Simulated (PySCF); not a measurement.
Stepwise substitution at one centre (Al F-Br). Isolated molecules, 0 K electronic values unless said otherwise. Strings in code marks are SMILES.

The dipole moment from two functionals at the same geometries (B3LYP-D3(BJ)/def2-TZVP), both in PySCF: PBE-D3(BJ)/def2-TZVP and B3LYP-D3(BJ)/def2-TZVP. B3LYP has the VWN-RPA correlation part, as in Gaussian. 

| species | PBE-D3(BJ)/def2-TZVP (D) |
|---|---|
| 0 of 3 F replaced by Br (`[F][Al]([F])[F]`) | 0.00 |
| 1 of 3 F replaced by Br | 0.68 |
| 2 of 3 F replaced by Br (`[Br][Al]([F])[Br]`) | 0.64 |
| 3 of 3 F replaced by Br | 0.00 |

Problem. What does B3LYP-D3(BJ)/def2-TZVP give for each?

Solution. 
- 0 of 3 F replaced by Br (`[F][Al]([F])[F]`): 0.00
- 1 of 3 F replaced by Br: 0.69
- 2 of 3 F replaced by Br (`[Br][Al]([F])[Br]`): 0.64
- 3 of 3 F replaced by Br: 0.00
Over these rows, drawn at random from the members with no instability flagged (it was tested for open shells, ions and some series alone), PBE minus B3LYP-D3(BJ): mean 0.00 D, from -0.01 D to 0.00 D.
